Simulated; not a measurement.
# One shape, several levels: [HO2]− (hydroperoxide(1-))

Aim: a comparison of 6 runs (UHF/STO-3G, UB3LYP/STO-3G, UPBE0/STO-3G, wB97M-V/STO-3G, BCCD(T)/STO-3G, UCCSD(T)/STO-3G) of [HO2]− (hydroperoxide(1-)). 

Program for the calculation: unnamed code.

10 further runs of the same task are left out: 9 that didn't finish, 1 set aside as unsound or not needed.

## Step 1: The molecule

[HO2]− has 3 atoms, charge -1, and is taken as a singlet. As SMILES, `[O-]O`. The O2–O1 distance was set to 1.849 Å, away from the relaxed value. At this shape a bond of the SMILES string is far longer than usual.

Bond lengths: O2–H3 0.961 Å. A long bond or contact: O1–O2 1.849 Å.

## Step 2: The energy at UHF/STO-3G (run 1)

Contents of run.yaml:

```yaml
crystal:
  periodic: [false, false, false]
  atoms:
    - {symbol: O, position_ang: [-0.386634, 1.393440, -0.055851]}
    - {symbol: O, position_ang: [-0.242260, -0.445880, -0.180750]}
    - {symbol: H, position_ang: [0.600030, -0.579720, 0.261570]}
basis:
  gaussian: {orbitals: STO-3G}
magnetization: {spin_polarized: true, initial_magnetization: 0}
hamiltonian: {xc: hf}
accuracy: high
total_charge: -1
```

The run is started by

```console
$ dft run run.yaml --threads 1 --pin off --max-ram 3480MiB --events-out events.jsonl --progress --plain --runs-dir runs
```

Log:

```text
Warning: RAYON_NUM_THREADS=1 ignored (pool sized by the plan → 1); use --threads N
Functional definition: HF
  name "HF"
  exchange = exact_x
  correlation = 0
168 factors; integrals over basis functions are off by at most 3.9e-8 eV
mean field evaluation 1: about -4019.9503 eV, gradient 1.7e1 eV
mean field evaluation 2: about -4020.0040 eV, gradient 1.7e1 eV
mean field evaluation 4: about -4023.5908 eV, gradient 1.5e0 eV
mean field evaluation 8: about -4023.6148 eV, gradient 6.9e-4 eV
mean field evaluation 16: about -4023.6719 eV, gradient 1.0e0 eV
mean field evaluation 32: about -4023.9044 eV, gradient 1.8e-8 eV
mean field evaluation 64: about -4023.8647 eV, gradient 5.0e-1 eV
mean field evaluation 96: about -4023.9020 eV, gradient 9.6e-3 eV
mean field evaluation 128: about -4023.8754 eV, gradient 7.9e-2 eV
mean field evaluation 160: about -4023.8131 eV, gradient 5.7e-1 eV
mean field evaluation 192: about -4015.9920 eV, gradient 2.3e1 eV
mean field evaluation 224: about -4023.8587 eV, gradient 4.5e-1 eV
mean field evaluation 256: about -4019.3470 eV, gradient 3.0e0 eV
mean field evaluation 288: about -4023.5112 eV, gradient 1.4e-4 eV
mean field -4023.90438547 eV, -147.8757586657 hartree, gradient 3.0e-8 eV, S^2 0.605948; 7 other end points of the search recorded, 0 dependent functions left out
reference -4023.90438547 eV, -147.8757586657 hartree; 9, 9 occupied and 2, 2 virtual orbitals, 168 factors
Total energy: -4023.90438547 eV, -147.8757586657 hartree
```

Run time: 0.22 s. Hardware: 1 thread of Arm Neoverse V1, shared host.

## Step 3: The energy at UB3LYP/STO-3G (run 2)

Contents of job.yaml:

```yaml
crystal:
  periodic: [false, false, false]
  atoms:
    - {symbol: O, position_ang: [-0.386634, 1.393440, -0.055851]}
    - {symbol: O, position_ang: [-0.242260, -0.445880, -0.180750]}
    - {symbol: H, position_ang: [0.600030, -0.579720, 0.261570]}
basis:
  gaussian:
    orbitals: STO-3G
magnetization:
  spin_polarized: true
accuracy: high
hamiltonian:
  xc: {name: B3LYP}
total_charge: -1
```

The run is started by

```console
$ dft run job.yaml --threads 1 --pin off --max-ram 3480MiB --events-out events.jsonl --progress --plain --runs-dir runs
```

Log:

```text
Warning: RAYON_NUM_THREADS=1 ignored (pool sized by the plan → 1); use --threads N
Functional definition: B3LYP
  name "B3LYP"
  parameter a0 = 0.2
  parameter ax = 0.72
  parameter ac = 0.81
  exchange = (1 - a0 - ax)*slater_x + ax*b88_x + a0*exact_x
  correlation = (1 - ac)*vwn_rpa_c + ac*lyp_c
168 factors; integrals over basis functions are off by at most 3.9e-8 eV
mean field evaluation 1: about -4039.5524 eV, gradient 1.9e1 eV
mean field evaluation 2: about -4038.4269 eV, gradient 1.8e1 eV
mean field evaluation 4: about -4042.2609 eV, gradient 1.9e0 eV
mean field evaluation 8: about -4042.2864 eV, gradient 1.3e-1 eV
mean field evaluation 16: about -4042.2865 eV, gradient 3.5e-7 eV
mean field evaluation 32: about -4042.4110 eV, gradient 6.5e-9 eV
mean field -4042.41100658 eV, -148.5558644473 hartree, gradient 1.2e-8 eV, S^2 0.406066; 4 other end points of the search recorded, 0 dependent functions left out
reference -4042.41102370 eV, -148.5558650762 hartree; 9, 9 occupied and 2, 2 virtual orbitals, 168 factors
Total energy: -4042.41102370 eV, -148.5558650762 hartree
```

It took 2.4 s on 1 thread of Arm Neoverse V1, shared host; peak memory 0.097 GiB.

Runs 3 to 5 aren't shown in full; the table further down has their settings and results.

## Step 4: The energy at UCCSD(T)/STO-3G (run 6)

Contents of job.yaml:

```yaml
crystal:
  periodic: [false, false, false]
  atoms:
    - {symbol: O, position_ang: [-0.386634, 1.393440, -0.055851]}
    - {symbol: O, position_ang: [-0.242260, -0.445880, -0.180750]}
    - {symbol: H, position_ang: [0.600030, -0.579720, 0.261570]}
basis:
  gaussian: {orbitals: STO-3G}
total_charge: -1
magnetization: {spin_polarized: true, initial_magnetization: 0}
correlation: {method: ccsd_t, frozen_orbitals: {H: 0, O: 1}}
accuracy: high
scf: {omitted_lower_state_checks: [cluster_reference, increment]}
```

The run is started by

```console
$ dft run job.yaml --threads 1 --pin off --max-ram 3480MiB --events-out events.jsonl --progress --plain --runs-dir runs
```

Log:

```text
Warning: RAYON_NUM_THREADS=1 ignored (pool sized by the plan → 1); use --threads N
[... 24 lines left out ...]
2 core orbitals not correlated: weight in the atoms' cores, before any rotation towards them, 1.000 or more for the frozen orbitals, at most 0.000 for the correlated occupied ones
[... 65 lines left out ...]
WARN: these amplitudes may be one of several solutions (largest doubles amplitude 0.18, level shift 2.56 eV)
Total energy: -4025.89900415 eV, -147.9490595501 hartree
Checks for a lower state left out: cluster_reference, increment
```

Wall time 0.68 s (1 thread of Arm Neoverse V1, shared host).

## Step 5: Overview of the runs

```
run            level  frozen core orbitals  energy (Eh)   ⟨S²⟩  wall time
  1       UHF/STO-3G                     –  -147.875759  0.606     0.22 s
  2    UB3LYP/STO-3G                     –  -148.555865  0.406      2.4 s
  3     UPBE0/STO-3G                     –  -148.420259  0.456        2 s
  4   wB97M-V/STO-3G                     –  -148.550134      –      6.9 s
  5   BCCD(T)/STO-3G                     2  -147.948941      –     0.14 s
  6  UCCSD(T)/STO-3G                     2  -147.949060  0.606     0.68 s
```

## Step 6: Summary of results

| quantity | value |
| --- | --- |
| run 6: total energy | -147.94906 Eh |
| run 6: correlation energy (2 core orbitals frozen) | -73.3 mEh |
| run 6: (T) correction | -1.62 mEh |
| run 6: ⟨S²⟩ of the reference determinant | 0.606 |
| run 6: T1 diagnostic | 0.121 |

In words: Below the UHF energy at the same shape and in the same basis (STO-3G): BCCD(T) -73.2 mEh; UCCSD(T) -73.3 mEh. Some of these start from another determinant than that one, so these aren't their correlation energies. Totals of different functionals can't be ranked against each other. In run 5 the log says that unrestricted orbitals would lower the reference, so the values rest on an unstable closed-shell determinant (other closed-shell runs at this shape may share the fault). In runs 1, 2, 3, 4, 5, 6 the basis is minimal, so the values are rough. Spin contamination of the reference: run 1 ⟨S²⟩ = 0.61, run 6 ⟨S²⟩ = 0.61, run 3 ⟨S²⟩ = 0.46, run 2 ⟨S²⟩ = 0.41. Where it is this large, the reference is a mixture of spin states, and values that rest on it are in doubt. All runs together took 12 s, the longest 6.9 s.
